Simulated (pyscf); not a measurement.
Thermochemistry of product channels of AsH (SMILES [AsH]) [triplet] + InH₃ (SMILES [InH3]) on the triplet surface, in kJ/mol, from ωB97M-D3(BJ)/def2-TZVP energies (ideal gas, 1 atm, RRHO with modes under 100 cm⁻¹ raised to 100, one conformer, R ln 2 for chiral ones without a mode under 150 cm⁻¹). Structures and frequencies: ωB97X-D3(BJ)/def2-SVP in PySCF.

| products | ΔE | ΔH(298 K) | ΔG(600 K) | ΔG(900 K) |
|---|---|---|---|---|
| AsH₂• (SMILES [AsH2]) + InH₂• (SMILES [InH2]) | +9.2 | +9.2 | -4.0 | -9.7 |
| AsH₃ (SMILES [AsH3]) + InH (SMILES [InH]) [triplet] | +40.4 | +49.7 | +49.3 | +50.5 |
| :As–InH₂ (SMILES [As][InH2]) [triplet] + H₂ (SMILES [H][H]) | … | -47.6 | -44.0 | -44.0 |
| [H₂As–InH]• (SMILES [AsH2][InH]) + H• (SMILES [H]) | … | +72.1 | +72.0 | +69.2 |
| •HAs–InH₂ (SMILES [AsH][InH2]) + H• (SMILES [H]) | … | +92.9 | +93.3 | +90.3 |

Task: Some entries are withheld; supply them.

Result: 
- :As–InH₂ (SMILES [As][InH2]) [triplet] + H₂ (SMILES [H][H]), ΔE: -50.2
- [H₂As–InH]• (SMILES [AsH2][InH]) + H• (SMILES [H]), ΔE: +74.6
- •HAs–InH₂ (SMILES [AsH][InH2]) + H• (SMILES [H]), ΔE: +98.9

These are energies of the channels, which say nothing of barriers. :As–InH₂ [triplet] lies 180.5 kJ/mol over its isomer H₂As–In [singlet] (electronic energy, ωB97M-D3(BJ)/def2-TZVP). InH [triplet] is an excited spin state, 211.7 kJ/mol over the singlet at ωB97X-D3(BJ)/def2-TZVP. The term symbol of open-shell InH was not checked; spin-orbit terms and orbital degeneracy are left out. Elements up to Kr have no core potential and no relativistic terms here. Elements past Kr carry the def2 core potentials, without spin-orbit coupling.
